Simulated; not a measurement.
`C#COC`, one more setting.

```yaml
crystal:
  periodic: [false, false, false]
  atoms:
    - {symbol: C, position_ang: [0.379458, 1.677173, -1.365235]}
    - {symbol: C, position_ang: [0.523493, 0.567634, -0.612703]}
    - {symbol: O, position_ang: [0.859194, -0.624197, -0.220756]}
    - {symbol: C, position_ang: [-0.226950, -0.946910, 0.847555]}
    - {symbol: H, position_ang: [0.169640, 2.581293, -1.901889]}
    - {symbol: H, position_ang: [-0.374881, -0.252787, 1.636280]}
    - {symbol: H, position_ang: [0.056181, -1.984414, 1.260820]}
    - {symbol: H, position_ang: [-1.271488, -1.016250, 0.493389]}
basis:
  gaussian: {orbitals: "6-31G*"}
magnetization: {spin_polarized: true, initial_magnetization: 0}
hamiltonian: {xc: {name: CAM-B3LYP}, dispersion: d3bj}
accuracy: high
output: {forces: true}
```

```sh
$ dft run in.yaml --threads 2 --pin off --events-out ev --progress --plain --max-ram 32768MiB --backend cpu
```

Shortened log:

```
Functional definition: CAM-B3LYP
1495 factors; integrals over basis functions are off by at most 3.3e-9 eV
329 factors; integrals over basis functions are off by at most 1.9e-9 eV
mean field evaluation 1: about -5213.5333 eV, gradient 2.3e1 eV
mean field evaluation 2: about -5212.9691 eV, gradient 2.5e1 eV
mean field evaluation 4: about -5215.8941 eV, gradient 1.7e0 eV
mean field evaluation 8: about -5216.0041 eV, gradient 1.4e-1 eV
mean field evaluation 16: about -5216.0043 eV, gradient 7.7e-5 eV
mean field -5216.00427018 eV, -191.6846213944 hartree, gradient 8.3e-8 eV, S^2 0.000000; 1 other end points of the search recorded, 0 dependent functions left out
reference -5216.00428539 eV, -191.6846219533 hartree; 15, 15 occupied and 53, 53 virtual orbitals, 1495 factors
Total energy: -5216.08508627 eV, -191.6875913308 hartree
Atom 0 at     0.379458     1.677173    -1.365235 Å, force     1.158798    -8.520908     5.631020 eV/Å
Atom 1 at     0.523493     0.567634    -0.612703 Å, force    -0.541885     9.158093    -7.134839 eV/Å
Atom 2 at     0.859194    -0.624197    -0.220756 Å, force    -3.005006    -0.002452     2.798533 eV/Å
Atom 3 at    -0.226950    -0.946910     0.847555 Å, force     0.711034    -3.350724    -0.613607 eV/Å
Atom 4 at     0.169640     2.581293    -1.901889 Å, force    -0.044898    -0.086453     0.364691 eV/Å
Atom 5 at    -0.374881    -0.252787     1.636280 Å, force     1.213259     1.204426     0.758407 eV/Å
Atom 6 at     0.056181    -1.984414     1.260820 Å, force    -0.228281     1.731329    -0.643687 eV/Å
Atom 7 at    -1.271488    -1.016250     0.493389 Å, force     0.736980    -0.133312    -1.160519 eV/Å
Dipole moment:    -0.345917    -0.138200     0.348754 e Å
```

Hardware: 2 threads of a server CPU on a shared host. Wall time 23 s, peak host memory 0.34 GiB.
